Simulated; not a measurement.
in.yaml

```yaml
crystal:
  periodic: [false, false, false]
  atoms:
    - {symbol: F, position_ang: [0.000000, -0.229980, 1.548266]}
    - {symbol: C, position_ang: [0.000000, 0.558036, 0.515839]}
    - {symbol: Si, position_ang: [0.000000, -0.083073, -1.267920]}
basis:
  gaussian: {orbitals: cc-pVDZ}
total_charge: 1
magnetization: {spin_polarized: true, initial_magnetization: 4}
correlation: {method: ccsd, electrons: outside_noble_gas}
frozen_core: true
```

```sh
$ dft run in.yaml --threads 1 --pin off --events-out ev --progress --plain --max-ram 2393MiB
```

Q: What does the program do with this input?

A: Refused. The input was made wrong on purpose (unknown input key), so the run isn't a sound calculation of what was asked.
```
Error: YAML parse error: error: line 12 column 1: unknown field `frozen_core`, expected one of crystal, accuracy, basis, kpoints, hamiltonian, magnetization, projection, total_charge, correlation, batch, efield, external_charges, scf, relax, neb, saddle, md, ramp, phonons, dielectric, real_time, elastic, magnetic_configurations, gw, evaluate, workflow, output, checkpoint, execution
  --> <input>:12:1
   |
10 | magnetization: {spin_polarized: true, initial_magnetization: 4}
11 | correlation: {method: ccsd, electrons: outside_noble_gas}
12 | frozen_core: true
   | ^ unknown field `frozen_core`, expected one of crystal, accuracy, basis, kpoints, hamiltonian, magnetization, projection, total_charge, correlation, batch, efield, external_charges, scf, relax, neb, saddle, md, ramp, phonons, dielectric, real_time, elastic, magnetic_configurations, gw, evaluate, workflow, output, checkpoint, execution
```

Time and hardware: the CCSD/cc-pVDZ run behind this (3 atoms in its input) lasted 0.03 s of wall time on one thread of Arm Neoverse V1. The host was shared, so the time is rough. The program was a development build.
